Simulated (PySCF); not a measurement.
One of the candidates below gave these computed data.

All candidates are C4H7ClO.

- Rotational structure: rotational constants A, B, C: 8.105, 1.559, 1.407 GHz [PBE0-D3(BJ)/def2-SVP]
- Dipole: 1.51 D [B3LYP/def2-SVPD]
- Polarisability: 65.1 au [B3LYP/def2-SVPD]
- UV, first state: lowest singlet excitation: 6.43 eV (193 nm, f = 0.018) [TDDFT B3LYP/def2-SVPD]

The electronic properties come from PySCF, for the isolated species, density fitting. Levels stand in brackets. One conformer (not necessarily the lowest) at the PBE0-D3(BJ)/def2-SVP geometry, without solvent, vibrations or thermal averaging.

**Question.** Which candidate is it?
A. `ClC[C@H]1CCO1`
B. `O=CCCCCl`
C. `Cl[C@@H]1CCOC1`
D. `CO/C(C)=C\Cl`
E. `CO/C(C)=C/Cl`

**Answer.** A. It is `ClC[C@H]1CCO1`. Numbering: `[Cl:1][CH2:2][C@H:3]1[CH2:4][CH2:5][O:6]1`. Its formula, C4H7ClO, gives 1 degree of unsaturation: 1 ring and 0 π bonds in the structure found. The optimised geometry has point group C1 and is an asymmetric top.

The others, at the same levels:
- `CO/C(C)=C\Cl` fails: its computed lowest singlet excitation is 5.60 eV (221 nm, f = 0.000) (against 6.43 eV), static isotropic polarisability is 70.3 au (against 65.1 au) and rotational constant A is 4.103 GHz (against 8.105 GHz).
- `CO/C(C)=C/Cl` fails: its computed lowest singlet excitation is 5.64 eV (220 nm, f = 0.005) (against 6.43 eV), static isotropic polarisability is 70.4 au (against 65.1 au) and rotational constant A is 5.326 GHz (against 8.105 GHz).
- `Cl[C@@H]1CCOC1` fails: its computed lowest singlet excitation is 6.71 eV (185 nm, f = 0.007) (against 6.43 eV), rotational constant A is 6.059 GHz (against 8.105 GHz) and smallest rotational constant is 1.747 GHz (against 1.407 GHz).
- `O=CCCCCl` fails: its computed lowest singlet excitation is 4.35 eV (285 nm, f = 0.000) (against 6.43 eV), rotational constant A is 5.387 GHz (against 8.105 GHz) and dipole moment is 2.35 D (against 1.51 D).

Each candidate is one conformer, not necessarily the lowest. The conformers computed, where there is a choice (atom-mapped SMILES and torsion angles):
- `[Cl:1][CH2:2][C@H:3]1[CH2:4][CH2:5][O:6]1`: Cl1–C2–C3–C4 71°
- `[CH3:1][O:2]/[C:3]([CH3:4])=[CH:5]\[Cl:6]`: C1–O2–C3–C4 -178°
- `[CH3:1][O:2]/[C:3]([CH3:4])=[CH:5]/[Cl:6]`: C1–O2–C3–C4 180°
- `[O:1]=[CH:2][CH2:3][CH2:4][CH2:5][Cl:6]`: O1–C2–C3–C4 -1°, C2–C3–C4–C5 -69°, C3–C4–C5–Cl6 -61°

The conformers of `Cl[C@@H]1CCOC1` aren't listed.

Wall times with 13 atoms in the input: TDDFT B3LYP/def2-SVPD (5 runs), 22 s to 2.2 min each; PBE0-D3(BJ)/def2-SVP geometry optimisation (5 runs), 23 s to 3.2 min each. They ran on one thread of various Arm Neoverse and Intel Xeon processors (where recorded). This isn't a like-for-like benchmark. Some hosts were shared with other jobs.
